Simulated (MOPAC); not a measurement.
MOPAC input (PM6):

```
PM6 FORCE THERMO(298,298) PRECISE LET CHARGE=-1 GEO-OK AUX(PRECISION=9) THREADS=1
CHO2

O    -1.02692896 1   -0.38316820 1   -0.01141442 1
C     0.01008704 1    0.59334436 1   -0.01314201 1
O     1.13545280 1    0.11034810 1    0.01966412 1
H    -0.75144960 1   -1.30085912 1    0.01458851 1
```

From the last part of the output:

```
     H    4   2.972547   1.246423   0.255589   3.656349

          HEAT OF FORMATION =     -99.755100 KCALS/MOLE

          ZERO POINT ENERGY      10.351 KCAL/MOL

           NORMAL COORDINATE ANALYSIS (Total motion = 1 Angstrom)

   Root No.       1         2         3         4         5         6

                 1 A'      1 A"      2 A'      3 A'      4 A'      5 A'

                 517.7     628.6     823.6    1094.1    1654.6    2521.8

           1   -0.0646    0.0000    0.3053   -0.0053    0.0192    0.0216
           2   -0.0868   -0.0000    0.0530   -0.0821   -0.0204   -0.0414
           3   -0.0000   -0.0783    0.0000    0.0000    0.0000   -0.0000
           4   -0.0984   -0.0000   -0.3054   -0.1056    0.1217    0.0176
           5    0.1325    0.0000    0.0160    0.0357    0.3985   -0.0101
           6   -0.0000    0.0884   -0.0000    0.0000   -0.0000    0.0000
           7    0.1677    0.0000   -0.0604    0.0446   -0.1231   -0.0016
           8    0.0069   -0.0000   -0.0539    0.0299   -0.2875    0.0007
           9    0.0000   -0.0382    0.0000   -0.0000   -0.0000   -0.0000
          10   -0.4642   -0.0000   -0.2470    0.6351    0.1985   -0.5274
          11   -0.3115    0.0000   -0.1760    0.4038    0.1393    0.7676
          12   -0.0000    0.7951   -0.0000   -0.0000   -0.0000   -0.0000

           MASS-WEIGHTED COORDINATE ANALYSIS (NORMAL COORDINATES)

   Root No.       1         2         3         4         5         6

                 1 A'      1 A"      2 A'      3 A'      4 A'      5 A'

                 517.7     628.6     823.6    1094.1    1654.6    2521.8

           1   -0.2284    0.0000    0.7224   -0.0227    0.0399    0.0903
           2   -0.3068   -0.0000    0.1254   -0.3512   -0.0423   -0.1734
           3   -0.0000   -0.3390    0.0000    0.0000    0.0000   -0.0000
           4   -0.3014   -0.0000   -0.6262   -0.3914    0.2186    0.0637
           5    0.4059    0.0000    0.0328    0.1322    0.7158   -0.0365
           6   -0.0000    0.3319   -0.0000    0.0000   -0.0000    0.0000
           7    0.5929    0.0000   -0.1430    0.1907   -0.2552   -0.0066
           8    0.0245   -0.0000   -0.1276    0.1278   -0.5961    0.0027
           9    0.0000   -0.1656    0.0000   -0.0000   -0.0000   -0.0000
          10   -0.4119   -0.0000   -0.1467    0.6818    0.1033   -0.5538
          11   -0.2765    0.0000   -0.1045    0.4335    0.0725    0.8060
          12   -0.0000    0.8646   -0.0000   -0.0000   -0.0000   -0.0000

          DESCRIPTION OF VIBRATIONS

 VIBRATION          1    1A'         ATOM PAIR     ENERGY CONTRIBUTION    RADIAL
 FREQUENCY           517.68         O 1 -- C 2         +41.9% (102.8%)      1.0%
 TRANSITION DIPOLE   0.6080         C 2 -- O 3         +33.3% ( 91.7%)      0.0%
 TRAVEL (Ang.)       0.2027         O 1 -- H 4         +24.8% ( 79.1%)     34.4%
 REDUCED MASS        3.1709
 EFFECTIVE MASS     15.6679
 FORCE CONSTANT      0.5007

 VIBRATION          2    1A"         ATOM PAIR     ENERGY CONTRIBUTION    RADIAL
 FREQUENCY           628.64         O 1 -- H 4         +91.4% ( 86.2%)      0.0%
 TRANSITION DIPOLE   1.0611         O 1 -- C 2          +6.2% ( 22.5%)      0.0%
 TRAVEL (Ang.)       0.3392         C 2 -- O 3          +2.3% ( 13.7%)      0.0%
 REDUCED MASS        0.9323
 EFFECTIVE MASS      2.8957
 FORCE CONSTANT      0.2171

 VIBRATION          3    2A'         ATOM PAIR     ENERGY CONTRIBUTION    RADIAL
 FREQUENCY           823.57         O 1 -- C 2         +57.9% ( 98.1%)     99.5%
 TRANSITION DIPOLE   4.1928         O 1 -- H 4         +25.3% ( 64.8%)      4.1%
 TRAVEL (Ang.)       0.1122         C 2 -- O 3         +16.9% ( 52.9%)      0.8%
 REDUCED MASS        6.5038
 EFFECTIVE MASS     13.9284
 FORCE CONSTANT      2.5991

 VIBRATION          4    3A'         ATOM PAIR     ENERGY CONTRIBUTION    RADIAL
 FREQUENCY          1094.07         O 1 -- H 4         +72.5% ( 82.5%)     13.5%
 TRANSITION DIPOLE   0.8715         O 1 -- C 2         +13.9% ( 36.2%)     36.8%
 TRAVEL (Ang.)       0.2401         C 2 -- O 3         +13.6% ( 35.8%)     15.3%
 REDUCED MASS        1.0691
 EFFECTIVE MASS      4.4143
 FORCE CONSTANT      0.7540

 VIBRATION          5    4A'         ATOM PAIR     ENERGY CONTRIBUTION    RADIAL
 FREQUENCY          1654.58         C 2 -- O 3         +74.5% ( 98.4%)     99.6%
 TRANSITION DIPOLE   5.8204         O 1 -- C 2         +25.0% ( 57.0%)      5.3%
 TRAVEL (Ang.)       0.0786         O 1 -- H 4          +0.5% (  8.3%)     32.1%
 REDUCED MASS        6.5987
 EFFECTIVE MASS     13.3905
 FORCE CONSTANT     10.6435

 VIBRATION          6    5A'         ATOM PAIR     ENERGY CONTRIBUTION    RADIAL
 FREQUENCY          2521.79         O 1 -- H 4         +99.7% ( 99.5%)     98.6%
 TRANSITION DIPOLE   0.3277         O 1 -- C 2          +0.2% (  4.5%)      3.6%
 TRAVEL (Ang.)       0.1682
 REDUCED MASS        0.9455
 EFFECTIVE MASS      1.2832
 FORCE CONSTANT      3.5427

      SYMMETRY NUMBER FOR POINT-GROUP Cs  =  1

          SYSTEM IS A GROUND STATE

 CHO2

          MOLECULE IS NOT LINEAR

          THERE ARE  6 GENUINE VIBRATIONS IN THIS SYSTEM
          THIS THERMODYNAMICS CALCULATION IS LIMITED TO
          MOLECULES WHICH HAVE NO INTERNAL ROTATIONS

                    CALCULATED THERMODYNAMIC PROPERTIES
                                          *
   TEMP. (K)   PARTITION FUNCTION   H.O.F.    ENTHALPY  HEAT CAPACITY ENTROPY
                                   KCAL/MOL   CAL/MOLE    CAL/K/MOL  CAL/K/MOL

 298.00  VIB.     0.1173D+01                   285.8253     3.1225     1.2758
         ROT.     0.7962D+04                   888.2803     2.9808    20.8308
         INT.     0.9338D+04                  1174.1056     6.1033    22.1066
         TRA.     0.2920D+27                  1480.4672     4.9680    37.3367
         TOT.                      -99.755    2654.5727    11.0713    59.4433

   *: NOTE: HEATS OF FORMATION ARE RELATIVE TO THE
            ELEMENTS IN THEIR STANDARD STATE AT 298K
              (=  Standard Enthalpy of Formation).

            Hvib:  Zero-point energy is not included.
                   frequencies of less than zero cm-1 are not included.
            Hrot = (3/2)RT
            Htra = (3/2)RT + pV = (5/2)RT

            Heat capacity is Cp, not Cv

          For more information, see: HTTP://OpenMOPAC.net/Manual/thermochemistry.html

           FORCE CONSTANT IN CARTESIAN COORDINATES (Millidynes/A)

    ATOM   CHEMICAL       X               Y               Z
   NUMBER   SYMBOL  FORCE CONSTANT  FORCE CONSTANT  FORCE CONSTANT

      1       O        4.005000        3.577106        0.428606
      2       C        4.460263       10.452352        0.307493
      3       O        3.113196        9.461929        0.100043
      4       H        1.541749        2.612039        0.175415

 **********************
 *                    *
 * JOB ENDED NORMALLY *
 *                    *
 **********************
```

The dipole moment of an ion depends on the origin.
